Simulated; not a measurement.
Results of LDA (PAW) for CaCO₃ (R-3c, No. 167).

Run with plane-wave cutoff 520 eV, 8×8×8 k mesh, Fermi–Dirac smearing 0.01 eV, scalar-relativistic PAW data made under PBE.

A third-order Birch–Murnaghan fit to the energies gives V0 = 11.604 Å³/atom, B0 = 86.9 GPa, B′ = 4.2.

```tsv
V (Å³/atom)	P (GPa)
11.140	___
11.372	___
11.604	0.00
11.836	___
12.069	___
```

**Question.** Estimate the withheld pressures from this fit; the answers are the runs' own values.

**Answer.** 
- 11.140, P (GPa): 3.86
- 11.372, P (GPa): 1.83
- 11.836, P (GPa): -1.65
- 12.069, P (GPa): -3.14

The formula P = (3/2) B0 (x^(7/3) − x^(5/3)) [1 + (3/4)(B′ − 4)(x^(2/3) − 1)] with x = V0/V meets the computed pressures within 0.01 GPa when these rounded values are put in.

Shape and atoms are relaxed at each volume.

Note: the volume lies 5 % below that of the published cell; the bulk modulus comes from volumes at which shape and atoms were relaxed.

Static lattice: no zero-point or thermal effects.

The program is a quantum-chemistry and plane-wave code.
